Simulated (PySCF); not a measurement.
**Property card for bicyclo[2.1.0]pentane, `C1[C@@H]2CC[C@@H]21`**

Species: bicyclo[2.1.0]pentane, C₅H₈.
Z-matrix (Å and degrees, PBE0-D3(BJ)/def2-TZVP geometry), rows numbered from 1:
```
C 
C   1  1.5533
C   2  1.5226  1   89.41
C   3  1.4923  2  109.89  1   -57.39
C   4  1.4923  3   61.33  2    78.36
H   1  1.0935  2  117.04  3   118.77
H   1  1.0901  2  111.92  3  -114.88
H   2  1.0902  1  111.88  3   114.83
H   2  1.0936  1  117.06  3  -118.82
H   3  1.0825  2  125.80  1   141.30
H   4  1.0874  3  119.97  5  -109.97
H   4  1.0836  3  115.47  5   106.45
H   5  1.0824  1  125.79  2  -141.11
```

Among its groups: cyclopropane ring and cyclobutane ring.

PBE0-D3(BJ)/def2-TZVP geometry optimisation, gas phase (PySCF):

```yaml
Point_group: Cs
Rotational_constants_A_B_C: 9.247, 6.184, 4.843 GHz
```

From CAM-B3LYP/aug-cc-pVTZ ground state and vertical TDDFT (core frozen in the response) (PySCF):

```yaml
Dipole_moment: 0.26 D
HOMO_energy: -8.70 eV
LUMO_energy: 0.33 eV
HOMO–LUMO_gap: 9.03 eV
Lowest_singlet_excitation: 6.60 eV (188 nm, f = 0.002)
Strongest_line_among_the_10_lowest_singlet_transitions: S3 at 7.06 eV (176 nm, f = 0.057)
Lowest_triplet_excitation_Tamm–Dancoff: 6.54 eV
Static_isotropic_polarisability: 55.4 au
Electronic_spatial_extent_⟨r²⟩_about_the_centre_of_nuclear_charge: 349 bohr²
```

PBE0/pcSseg-2 ground state and GIAO shieldings, non-relativistic (PySCF):

```yaml
Lowest_Hirshfeld_atomic_charge: -0.10 e on C4
Highest_Hirshfeld_atomic_charge: +0.05 e on H10/H11/H12/H13
13C_chemical_shifts_computed_TMS_as_zero_by_class: 25.7 (C1/C2), 18.3 (C4), 15.4 (C3/C5) ppm
1H_chemical_shifts_computed_TMS_as_zero_by_class: 2.10 (H7/H8), 1.43 (H10/H13), 1.31 (H6/H9), 0.64 (H12), 0.42 (H11) ppm
Mayer_bond_orders_between_heavy_atoms: C1–C2 0.98, C2–C3 1.00, C3–C4 0.97, C4–C5 0.97, C5–C1 1.00, C5–C3 0.98
```

Monoisotopic mass from the formula: 68.0626 u.

No computed singlet falls in the visible range (750 to 380 nm, 1.65 to 3.26 eV); S1 lies 3.34 eV above its blue end. The vertical singlet–triplet gap S1 − T1 is 0.06 eV (TDDFT singlet less Tamm–Dancoff triplet; S1: HOMO→LUMO, weight 0.85; T1: HOMO→LUMO, weight 0.81). With B = h/(8π²I), that is 505.379 GHz u Å² over I, the principal moments of inertia are 54.7, 81.7 and 104.4 u Å² (most abundant isotopes); the inertial defect Ic − Ia − Ib is -32.0 u Å² (zero for a rigid planar frame, negative otherwise). The principal polarisabilities are 51.6, 55.5 and 59.2 au; their mean is the isotropic value.

Geometry: PBE0-D3(BJ)/def2-TZVP; no solvent, vibrations or thermal averaging.

Wall-clock times with 13 atoms in the input: PBE0/pcSseg-2 NMR shielding, 27 s; TDDFT CAM-B3LYP/aug-cc-pVTZ, 46 s; PBE0-D3(BJ)/def2-TZVP geometry optimisation, 1.8 min. They ran on 2 threads of Intel Xeon Platinum 8488C. Each time covers all that its run computed. The hosts were shared, so the times are rough.
